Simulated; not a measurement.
Ideal-gas functions of `NC1=NC1F` at 500 K and 1 bar, from a frequency run at PBE0-D4/def2-TZVP.

Molar mass 74.06 g/mol, point group C1 (symmetry number 1), electronic degeneracy 1, moments of inertia 38.757, 127.765, 151.947 u Å². Harmonic wavenumbers (cm⁻¹, unscaled): 239, 258, 375, 472, 541, 659, 823, 995, 1047, 1111, 1115, 1354, 1486, 1628, 1889, 3159, 3611, 3743.

Use S(trans) = R[1.5 ln M + 2.5 ln T − 1.1517]; rotational temperatures θ = 24.2544 K / I; S(rot) = R[ln(√π/σ · √(T³/θAθBθC)) + 1.5]; for each mode x = 1.438777 ν̃/T, S = R[x/(eˣ − 1) − ln(1 − e⁻ˣ)] and H = RT x/(eˣ − 1); 1 cm⁻¹ = 0.0119627 kJ/mol; R = 8.31446 J/(mol·K).

Task: By hand: the entropy, in J/(mol·K).

Result: Translation 173.3. Rotation: θ = 0.6258, 0.1898, 0.1596 K, giving 111.2. Vibration, mode by mode: 11.59, 10.98, 8.07, 6.38, 5.43, 4.14, 2.85, 1.93, 1.71, 1.48, 1.47, 0.84, 0.62, 0.44, 0.23, 0.01, 0.00, 0.00, in all 58.2. Electronic 0.0. Sum 342.7 J/(mol·K).

Task: By hand: H − E and G − E in kJ/mol, counted from the electronic energy.

Result: Zero-point energy ½ × 24505 × 0.0119627 = 146.6; thermal vibration 17.5; translation, rotation and pV give 4 RT = 16.6. H − E = 180.7 kJ/mol, and G − E = 180.7 − 500 × 342.7/1000 = 9.3 kJ/mol.

Vibration gives 17 % of the entropy. The sum counts one conformer and one mirror image; others add a mixing term.

Wall times of runs on this molecule (8 atoms): PBE0-D4/def2-TZVP relaxation, 26 s; PBE0-D4/def2-TZVP vibrational analysis, 1.8 min. They ran on 2 threads of Arm Neoverse V1. The hosts were shared with other jobs. The program was a development build.
